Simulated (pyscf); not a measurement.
H₃C–CH₃ (SMILES CC) + HO–SiH₂–O–Si(OH)(OH)–OH (SMILES O[SiH2]O[Si](O)(O)O) -> H₃C–CH₂–O–Si(OH)(OH)–OH (SMILES CCO[Si](O)(O)O) + HO–SiH₃ (SMILES O[SiH3]), a four-centre exchange (singlet surface; C–H, O–Si broken, C–O, H–Si formed). Single points on ωB97X-D3(BJ)/def2-SVP structures (PySCF, gas phase). Energies in kJ/mol from the separated reactants.

Small-basis levels: PySCF, no dispersion term, spherical d functions. 

Question: Quick HF/3-21G single points give ΔE‡ = 555.0 kJ/mol and ΔE = +255.7 kJ/mol. What does ωB97M-D3(BJ)/def2-TZVP give, and how far is the quick result from it?

Answer: ωB97M-D3(BJ)/def2-TZVP gives ΔE‡ = 457.0 kJ/mol and ΔE = +215.8 kJ/mol. HF/3-21G lies 97.9 kJ/mol over it in the barrier and 39.9 kJ/mol over it in the reaction energy, so on this step it does not hold to within 12.6 kJ/mol. ωB97M-D3(BJ)/def2-TZVP has limits of its own. On the product side the descent ends in a complex (not fully relaxed), 20.6 kJ/mol under the separated species and 265.1 kJ/mol under the saddle at ωB97X-D3(BJ)/def2-TZVP. The same reactants have a lower exit, to CH₃• + CH₃• + HO–SiH₂–O–Si(OH)(OH)–OH (no saddle counted: cutting one bond costs +410.4 kJ/mol at ωB97M-D3(BJ)/def2-TZVP, against +457.0 kJ/mol here). One saddle was located; it need not be the lowest between these sides.
